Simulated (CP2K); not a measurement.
# CF4 (tetrafluoromethane): r2SCAN/aug-cc-pVDZ

What is the energy change on altering one bond length of CF4 (tetrafluoromethane) at r2SCAN/aug-cc-pVDZ? 

Program for the calculation: CP2K 2026.2.

2 further runs of the same task are left out: 1 that didn't finish, 1 set aside as unsound or not needed.

### Step 1. The structure to begin with

CF4 has 5 atoms, charge 0, and is taken as a singlet. SMILES: `FC(F)(F)F`. The shape is that of a PBE0-D4/def2-TZVP optimisation.

Bond lengths: F1–C2 1.318 Å, C2–F3 1.318 Å, C2–F4 1.318 Å, C2–F5 1.318 Å. Angles: F1–C2–F3 109.5°, F1–C2–F4 109.5°, F1–C2–F5 109.5°, F3–C2–F4 109.5°, F3–C2–F5 109.5°, F4–C2–F5 109.5°.

### Step 2. The energy at r2SCAN/aug-cc-pVDZ

molecule.inp reads:

```
&global
   project_name molecule
   run_type ENERGY
   print_level MEDIUM
&end global

&force_eval
   method QUICKSTEP
   &dft
      basis_set_file_name ./aug_cc_pvdz.basis
      potential_file_name POTENTIAL
      charge 0
      multiplicity 1
      &qs
         method GAPW
         eps_default 1.0E-10
      &end qs
      &mgrid
         cutoff 280
         rel_cutoff 50
         ngrids 4
      &end mgrid
      &poisson
         periodic NONE
         poisson_solver MULTIPOLE
      &end poisson
      &scf
         scf_guess ATOMIC
         eps_scf 1.0E-06
         max_scf 30
         &ot ON
            minimizer DIIS
            preconditioner FULL_SINGLE_INVERSE
         &end ot
         &outer_scf
            eps_scf 1.0E-06
            max_scf 8
         &end outer_scf
      &end scf
      &xc
         &xc_functional
            &mgga_x_r2scan
            &end mgga_x_r2scan
            &mgga_c_r2scan
            &end mgga_c_r2scan
         &end xc_functional
      &end xc
      &print
         &moments
            periodic F
            reference COM
            max_moment 1
         &end moments
         &mo_cubes
            nlumo 5
            nhomo -1
            write_cube F
         &end mo_cubes
         &lowdin ON
         &end lowdin
         &hirshfeld OFF
         &end hirshfeld
      &end print
   &end dft
   &subsys
      &cell
         abc [angstrom] 10.6 10.6 10.6
         periodic NONE
      &end cell
      &coord
         F      4.296200     5.116800     6.277850
         C      5.156300     5.076800     5.280050
         F      6.303800     4.590200     5.708450
         F      4.682300     4.305500     4.322150
         F      5.342900     6.294500     4.811650
      &end coord
      &kind F
         basis_set aug-cc-pVDZ
         potential ALL
         lebedev_grid 194
         radial_grid 100
      &end kind
      &kind C
         basis_set aug-cc-pVDZ
         potential ALL
         lebedev_grid 194
         radial_grid 100
      &end kind
   &end subsys
&end force_eval
```

Launch:

```
OMP_NUM_THREADS=1 cp2k.psmp -i molecule.inp > molecule.out 2>&1
```

Log, shortened:

```text
CP2K| version string:                                       CP2K version 2026.2
[...]
 GLOBAL| Method name                                                        CP2K
[...]
 GLOBAL| Run type                                                         ENERGY
[...]
 DFT| Spin restricted Kohn-Sham (RKS) calculation                            RKS
 DFT| Multiplicity                                                             1
[...]
 DFT| Charge                                                                   0
[...]
 FUNCTIONAL| MGGA_X_R2SCAN:
[...]
 FUNCTIONAL| MGGA_C_R2SCAN:
[...]
 QS| Method:                                                                GAPW
[...]
 QS| Density cutoff [a.u.]:                                                140.0
[...]
 QS| Relative density cutoff [a.u.]:                                        25.0
[...]
                             - Atoms:                                          5
[...]
                             - Spherical basis functions:                    115
[...]
 Number of electrons:                                                         42
[...]
     1 OT DIIS     0.80E-01    1.7     0.49181326      -427.7257347332 -4.28E+02
[...]
    16 OT DIIS     0.80E-01    1.7     0.00000057      -437.3677255628 -1.30E-11
  *** SCF run converged in    16 steps ***
[...]
  Overlap energy of the core charge distribution:               0.00000012510634
  Self energy of the core charge distribution:               -447.36630535824401
  Core Hamiltonian energy:                                    -26.12436793231259
  Hartree energy:                                              57.08437249200312
  Exchange-correlation energy:                                -15.80040948710315
[...]
                     Mulliken Population Analysis
 #  Atom  Element  Kind  Atomic population                           Net charge
       1     F        1          9.383037                             -0.383037
       2     C        2          4.467738                              1.532262
       3     F        1          9.383083                             -0.383083
       4     F        1          9.383123                             -0.383123
       5     F        1          9.383019                             -0.383019
 # Total charge                             42.000000                  0.000000
[...]
  Dipole moment [Debye]
    X=  0.1941558E-03 Y=  0.7594956E-03 Z=  0.2832310E-03  Total=      0.0008335
[...]
 HOMO - LUMO gap [eV] :   11.679024
 ENERGY| Total FORCE_EVAL ( QS ) energy [hartree]           -437.367725562769351
[...]
```

Wall time 2.2 min (1 thread of Arm Neoverse V1, shared host); peak memory 0.65 GiB.

### Step 3. The distorted shape

gas.inp reads:

```
&GLOBAL
   PROJECT gas
   RUN_TYPE ENERGY
   PRINT_LEVEL MEDIUM
&END

&FORCE_EVAL
   METHOD Quickstep
   &DFT
      BASIS_SET_FILE_NAME ./aug_cc_pvdz.basis
      POTENTIAL_FILE_NAME POTENTIAL
      &QS
         METHOD GAPW
         EPS_DEFAULT 1.0E-10
      &END
      &MGRID
         CUTOFF 280
         REL_CUTOFF 50
         NGRIDS 4
      &END
      &POISSON
         PERIODIC NONE
         POISSON_SOLVER MULTIPOLE
      &END
      &SCF
         SCF_GUESS ATOMIC
         EPS_SCF 1.0E-07
         MAX_SCF 80
         ADDED_MOS 5
         &DIAGONALIZATION
            ALGORITHM STANDARD
         &END
         &MIXING
            METHOD DIRECT_P_MIXING
            ALPHA 0.4
         &END
      &END
      &XC
         &XC_FUNCTIONAL
            &MGGA_X_R2SCAN
            &END
            &MGGA_C_R2SCAN
            &END
         &END
      &END
      &PRINT
         &MOMENTS
            PERIODIC F
            REFERENCE COM
            MAX_MOMENT 1
         &END
         &MO ON
            ENERGIES T
            OCCUPATION_NUMBERS T
            NDIGITS 6
            &EACH
               QS_SCF 0
            &END
            ADD_LAST NUMERIC
         &END
         &LOWDIN ON
         &END
         &HIRSHFELD OFF
         &END
      &END
   &END
   &SUBSYS
      &CELL
         ABC 10.6 10.8 10.8
         PERIODIC NONE
      &END
      &COORD
         F     -0.707905     0.256682     1.276860
         C      0.152195     0.216682     0.279060
         F      1.299695    -0.269918     0.707460
         F     -0.464000    -0.786000    -0.966200
         F      0.338795     1.434382    -0.189340
      &END
      &TOPOLOGY
         &CENTER_COORDINATES
         &END
      &END
      &KIND F
         BASIS_SET aug-cc-pVDZ
         POTENTIAL ALL
         LEBEDEV_GRID 194
         RADIAL_GRID 100
      &END
      &KIND C
         BASIS_SET aug-cc-pVDZ
         POTENTIAL ALL
         LEBEDEV_GRID 194
         RADIAL_GRID 100
      &END
   &END
&END
```

Launch:

```
OMP_NUM_THREADS=1 cp2k.psmp gas.inp > gas.out
```

Log, shortened:

```text
CP2K| version string:                                       CP2K version 2026.2
[...]
 GLOBAL| Method name                                                        CP2K
[...]
 GLOBAL| Run type                                                         ENERGY
[...]
 DFT| Spin restricted Kohn-Sham (RKS) calculation                            RKS
 DFT| Multiplicity                                                             1
[...]
 DFT| Charge                                                                   0
[...]
 FUNCTIONAL| MGGA_X_R2SCAN:
[...]
 FUNCTIONAL| MGGA_C_R2SCAN:
[...]
 QS| Method:                                                                GAPW
[...]
 QS| Density cutoff [a.u.]:                                                140.0
[...]
 QS| Relative density cutoff [a.u.]:                                        25.0
[...]
                             - Atoms:                                          5
[...]
                             - Spherical basis functions:                    115
[...]
 Number of electrons:                                                         42
[...]
     1 P_Mix/Diag. 0.40E+00    1.9     0.92747468      -437.9255738241 -4.38E+02
[...]
    15 DIIS/Diag.  0.37E-07    2.0     0.00000004      -437.3182035609 -3.98E-12
  *** SCF run converged in    15 steps ***
[...]
  Overlap energy of the core charge distribution:               0.00000009386502
  Self energy of the core charge distribution:               -447.36630535824401
  Core Hamiltonian energy:                                    -26.73730428564835
  Hartree energy:                                              57.60683261555857
  Exchange-correlation energy:                                -15.68701303380368
[...]
                     Mulliken Population Analysis
 #  Atom  Element  Kind  Atomic population                           Net charge
       1     F        1          9.323266                             -0.323266
       2     C        2          4.559500                              1.440500
       3     F        1          9.323341                             -0.323341
       4     F        1          9.470683                             -0.470683
       5     F        1          9.323210                             -0.323210
 # Total charge                             42.000000                 -0.000000
[...]
 ENERGY| Total FORCE_EVAL ( QS ) energy [hartree]           -437.318203560872746
[...]
```

Wall time 31 s (1 thread of Arm Neoverse V1, shared host); peak memory 0.76 GiB.

### Step 4. Summary of results

At r2SCAN/aug-cc-pVDZ:

| quantity | value |
| --- | --- |
| first shape: total energy | -437.36773 Eh |
| first shape: dipole moment | 0.00 D |
| first shape: HOMO energy | -10.96 eV |
| first shape: LUMO energy | 0.72 eV |
| first shape: HOMO–LUMO gap | 11.68 eV |
| distorted shape: total energy | -437.31820 Eh |
| distorted shape: dipole moment | 1.75 D |
| distorted shape: HOMO energy | -9.81 eV |
| distorted shape: LUMO energy | -2.89 eV |
| distorted shape: HOMO–LUMO gap | 6.92 eV |
| energy change with the C2–F4 bond stretched from 1.318 to 1.713 Å | 1.348 eV |

What this shows: With the C2–F4 bond stretched from 1.318 to 1.713 Å the energy rises by 1.35 eV (31 kcal/mol). The first shape isn't relaxed at this level, so the change isn't measured from a minimum.
